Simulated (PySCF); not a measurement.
# [OF2]+ (SMILES F[O+]F): levels of theory compared

Aim: a comparison of 6 runs (UBHLYP/cc-pVTZ, UBLYP/cc-pVTZ, UCAM-B3LYP/cc-pVTZ, UM06-L/cc-pVTZ, UPBE/cc-pVTZ, USVWN5/cc-pVTZ) of [OF2]+. Input form: a Python script.

The calculation is run with PySCF 2.14.0.

2 further runs of the same task are left out: 2 set aside as unsound or not needed.

### 1 The molecule

[OF2]+ has 3 atoms, charge +1, and is taken as a doublet. As SMILES, `F[O+]F`. The shape is that of a GFN2-xTB optimisation.

Bond lengths: F1–O2 1.287 Å, O2–F3 1.287 Å. Angles: F1–O2–F3 110.7°.

### 2 A single-point energy at UBHLYP/cc-pVTZ (run 1)

Input file input.py:

```python
from pyscf import gto, dft

molecule = gto.M(
    atom='''
F      1.754271    -0.565727     0.905065
O      0.001134     0.916366     0.100968
F     -1.755404    -0.350620    -1.006052
''',
    unit='bohr',
    spin=1,
    charge=1,
    basis='cc-pvtz',
    max_memory=1860,
    verbose=3,
)

calc0 = dft.UKS(molecule)
calc0.xc = 'bhandhlyp'
calc0.conv_tol = 1e-10
calc0.grids.level = 5
calc0.kernel()
if not calc0.converged:
    calc0 = calc0.newton().run(calc0.mo_coeff, calc0.mo_occ)

e_tot = calc0.e_tot
print('E(%s) = %.9f' % ('BHLYP', e_tot))
```

On the command line:

```console
OMP_NUM_THREADS=1 python input.py
```

What it wrote:

```text
converged SCF energy = -274.158505352451  <S^2> = 0.75673295  2S+1 = 2.0067217
E(BHLYP) = -274.158505352
```

Run time: 17 s. Hardware: 1 thread of Arm Neoverse V2, shared host; peak memory 0.44 GiB.

### 3 The energy at UBLYP/cc-pVTZ (run 2)

Input file calc.py:

```python
from pyscf import gto, dft

mol = gto.M(
    atom=[
    ('F', (0.928320, -0.299370, 0.478940)),
    ('O', (0.000600, 0.484920, 0.053430)),
    ('F', (-0.928920, -0.185540, -0.532380)),
],
    spin=1,
    max_memory=1860,
    basis='cc-pvtz',
    charge=1,
    verbose=3,
)

myscf = dft.UKS(mol, xc='blyp')
myscf.grids.level = 5
myscf.conv_tol = 1e-10
myscf.kernel()
if not myscf.converged:
    myscf = myscf.newton().run(myscf.mo_coeff, myscf.mo_occ)

e_final = myscf.e_tot
print('Final energy', e_final)
```

On the command line:

```console
OMP_NUM_THREADS=1 python calc.py
```

What it wrote:

```text
WARN: HOMO -0.263794901651361 >= LUMO -0.263794901651359

converged SCF energy = -274.305372221654  <S^2> = 0.7515529  2S+1 = 2.0015523
Final energy -274.3053722216536
```

Wall time 14 s (1 thread of Arm Neoverse V2, shared host); peak memory 0.44 GiB.

### 4 The energy at UCAM-B3LYP/cc-pVTZ (run 3)

Input file input.py:

```python
from pyscf import gto, dft

mol = gto.M(
    atom='F 0.928320 -0.299370 0.478940; O 0.000600 0.484920 0.053430; F -0.928920 -0.185540 -0.532380',
    charge=1,
    verbose=3,
    max_memory=1860,
    spin=1,
    basis='cc-pvtz',
)

myscf = dft.UKS(mol, xc='cam-b3lyp')
myscf.conv_tol = 1e-10
myscf.grids.level = 5
myscf.kernel()
if not myscf.converged:
    myscf = myscf.newton().run(myscf.mo_coeff, myscf.mo_occ)

e_final = myscf.e_tot
print('Final energy', e_final)
```

On the command line:

```console
OMP_NUM_THREADS=1 python input.py
```

What it wrote:

```text
WARN: HOMO -0.291803536556227 >= LUMO -0.29180353655623

converged SCF energy = -274.220618163346  <S^2> = 0.75334245  2S+1 = 2.0033397
Final energy -274.2206181633457
```

It took 22 s on 1 thread of Arm Neoverse V2, shared host; peak memory 0.44 GiB.

Runs 4 to 5 aren't shown in full; the table further down has their settings and results.

### 5 A single-point energy at USVWN5/cc-pVTZ (run 6)

Input file mol.xyz:

```xyz
3

F      0.928320    -0.299370     0.478940
O      0.000600     0.484920     0.053430
F     -0.928920    -0.185540    -0.532380
```

Input file run.py:

```python
# oxygen(1+), difluoro-
from pyscf import gto, dft

mol = gto.M(
    atom='mol.xyz',
    verbose=3,
    basis='cc-pvtz',
    spin=1,
    max_memory=1860,
    charge=1,
)

mf = dft.UKS(mol)
mf.xc = 'svwn'
mf.grids.level = 5
mf.conv_tol = 1e-10
mf.kernel()
if not mf.converged:
    mf = mf.newton().run(mf.mo_coeff, mf.mo_occ)

etot = mf.e_tot
print(f'total energy: {etot:.8f} hartree')
```

On the command line:

```console
OMP_NUM_THREADS=1 python run.py
```

What it wrote:

```text
converged SCF energy = -272.53583669057  <S^2> = 0.75113513  2S+1 = 2.0011348
total energy: -272.53583669 hartree
```

It took 9.9 s on 1 thread of Arm Neoverse V2, shared host; peak memory 0.28 GiB.

### 6 The series

```
run               level  energy (Eh)  HOMO energy (eV)  LUMO energy (eV)   ⟨S²⟩  wall time
  1      UBHLYP/cc-pVTZ  -274.158505            -24.00            -14.47  0.757       17 s
  2       UBLYP/cc-pVTZ  -274.305372            -18.73            -17.02  0.752       14 s
  3  UCAM-B3LYP/cc-pVTZ  -274.220618            -22.99            -14.68  0.753       22 s
  4      UM06-L/cc-pVTZ  -274.253470            -19.16            -16.96  0.753       36 s
  5        UPBE/cc-pVTZ  -274.067828            -18.73            -17.03  0.751       14 s
  6      USVWN5/cc-pVTZ  -272.535837            -18.84            -17.46  0.751      9.9 s
```

### 7 Outcome

| quantity | value |
| --- | --- |
| run 6: total energy | -272.53584 Eh |
| run 6: HOMO energy (highest over α and β) | -18.84 eV |
| run 6: LUMO energy (lowest over α and β) | -17.46 eV |
| run 6: ⟨S²⟩ | 0.751 |

What this shows: Totals of different functionals can't be ranked against each other. All runs together took 1.9 min, the longest 36 s.
